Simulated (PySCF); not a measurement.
**C3H7N (azetidine): levels of theory compared**

We compute a comparison of 4 runs (BHLYP/cc-pVDZ, M06-2X/cc-pVDZ, M06-L/cc-pVDZ, TPSS/cc-pVDZ) of C3H7N (azetidine). Input form: a Python script.

Program for the calculation: PySCF 2.14.0.

**1. The system as given**

The species is C3H7N (11 atoms), meant as a singlet with charge 0. SMILES: `C1CNC1`. The shape is that of a PBE0-D4/def2-TZVP optimisation.

Bond lengths: C1–C2 1.537 Å, C2–N3 1.472 Å, C1–C4 1.537 Å, N3–C4 1.472 Å, C1–H5 1.090 Å, C1–H6 1.089 Å, C2–H7 1.099 Å, C2–H8 1.093 Å, N3–H9 1.012 Å, C4–H10 1.099 Å, C4–H11 1.093 Å. Some angles: C1–C2–N3 88.6°, C2–C1–C4 85.6°, C2–N3–C4 90.4°, C1–C4–N3 88.6°, C1–C2–H7 111.6°, C1–C2–H8 118.0°, N3–C2–H7 114.1°, N3–C2–H8 114.8°, C2–C1–H5 112.1°, C2–C1–H6 117.8°.

**2. The energy at BHLYP/cc-pVDZ (run 1)**

Contents of input.py:

```python
# C1CNC1
from pyscf import gto, dft

mol = gto.Mole()
mol.atom = '''
C       -0.695400       0.475810      -0.497970
C       -0.594330      -0.329730       0.806540
N        0.647910      -0.931170       0.296130
C        0.802540       0.175340      -0.661540
H       -1.300640      -0.032390      -1.248690
H       -0.999030       1.519150      -0.427920
H       -0.450250       0.325550       1.676690
H       -1.391130      -1.043390       1.031510
H        1.395250      -1.041810       0.969150
H        1.423960       1.003210      -0.293070
H        1.161100      -0.120580      -1.650830
'''
mol.basis = 'cc-pvdz'
mol.max_memory = 1860
mol.spin = 0
mol.verbose = 3
mol.build()

mf = dft.RKS(mol, xc='bhandhlyp')
mf.conv_tol = 1e-10
mf.grids.level = 5
mf.kernel()
if not mf.converged:
    mf = mf.newton().run(mf.mo_coeff, mf.mo_occ)

e_final = mf.e_tot
print(f'total energy: {e_final:.8f} hartree')
```

Command:

```console
$ OMP_NUM_THREADS=1 python input.py
```

Standard output:

```text
converged SCF energy = -173.133418263606
total energy: -173.13341826 hartree
```

Run time: 23 s. Hardware: 1 thread of Arm Neoverse V1, shared host; peak memory 0.45 GiB.

**3. The energy at M06-2X/cc-pVDZ (run 2)**

Contents of run.py:

```python
from pyscf import gto, dft

mol = gto.M(
    atom='''
C   -0.695400   0.475810  -0.497970
C   -0.594330  -0.329730   0.806540
N    0.647910  -0.931170   0.296130
C    0.802540   0.175340  -0.661540
H   -1.300640  -0.032390  -1.248690
H   -0.999030   1.519150  -0.427920
H   -0.450250   0.325550   1.676690
H   -1.391130  -1.043390   1.031510
H    1.395250  -1.041810   0.969150
H    1.423960   1.003210  -0.293070
H    1.161100  -0.120580  -1.650830
''',
    basis='cc-pvdz',
    max_memory=1860,
    verbose=3,
)

calc0 = dft.RKS(mol, xc='m06-2x')
calc0.grids.level = 5
calc0.conv_tol = 1e-10
calc0.kernel()
if not calc0.converged:
    calc0 = calc0.newton().run(calc0.mo_coeff, calc0.mo_occ)

e_final = calc0.e_tot
print('Final energy', e_final)
```

Command:

```console
$ OMP_NUM_THREADS=1 python run.py
```

Standard output:

```text
converged SCF energy = -173.161755396905
Final energy -173.16175539690536
```

It took 48 s on 1 thread of Arm Neoverse V1, shared host; peak memory 0.5 GiB.

Run 3 isn't shown in full; the table further down has it.

**4. A single-point energy at TPSS/cc-pVDZ (run 4)**

Contents of job.py:

```python
from pyscf import gto, dft

molecule = gto.M(
    atom=[
    ('C', (-0.695400, 0.475810, -0.497970)),
    ('C', (-0.594330, -0.329730, 0.806540)),
    ('N', (0.647910, -0.931170, 0.296130)),
    ('C', (0.802540, 0.175340, -0.661540)),
    ('H', (-1.300640, -0.032390, -1.248690)),
    ('H', (-0.999030, 1.519150, -0.427920)),
    ('H', (-0.450250, 0.325550, 1.676690)),
    ('H', (-1.391130, -1.043390, 1.031510)),
    ('H', (1.395250, -1.041810, 0.969150)),
    ('H', (1.423960, 1.003210, -0.293070)),
    ('H', (1.161100, -0.120580, -1.650830)),
],
    charge=0,
    verbose=3,
    max_memory=1860,
    basis='cc-pvdz',
)

mf = dft.RKS(molecule, xc='tpss')
mf.grids.level = 5
mf.conv_tol = 1e-10
mf.kernel()
if not mf.converged:
    mf = mf.newton().run(mf.mo_coeff, mf.mo_occ)

energy = mf.e_tot
print('Final energy', energy)
```

Command:

```console
$ OMP_NUM_THREADS=1 python job.py
```

Standard output:

```text
converged SCF energy = -173.277394973905
Final energy -173.2773949739046
```

Wall time 48 s (1 thread of Arm Neoverse V1, shared host); peak memory 0.5 GiB.

**5. All runs side by side**

| run | level | energy (Eh) | dipole moment (D) | HOMO energy (eV) | LUMO energy (eV) | wall time |
| --- | --- | --- | --- | --- | --- | --- |
| 1 | BHLYP/cc-pVDZ | -173.133418 | 1.17 | -7.67 | 2.64 | 23 s |
| 2 | M06-2X/cc-pVDZ | -173.161755 | 1.16 | -7.66 | 2.68 | 48 s |
| 3 | M06-L/cc-pVDZ | -173.223525 | 1.11 | -5.07 | 1.78 | 50 s |
| 4 | TPSS/cc-pVDZ | -173.277395 | 1.06 | -4.86 | 1.27 | 48 s |

**6. Summary of results**

| quantity | value |
| --- | --- |
| run 4: total energy | -173.27739 Eh |
| run 4: dipole moment | 1.06 D |
| run 4: HOMO energy | -4.86 eV |
| run 4: LUMO energy | 1.27 eV |
| run 4: HOMO–LUMO gap | 6.13 eV |

The dipole moment (its size) runs from 1.06 D (TPSS/cc-pVDZ) to 1.17 D (BHLYP/cc-pVDZ). The HOMO–LUMO gap runs from 6.13 eV (TPSS/cc-pVDZ) to 10.34 eV (M06-2X/cc-pVDZ). Totals of different functionals can't be ranked against each other. All runs together took 2.8 min, the longest 50 s.
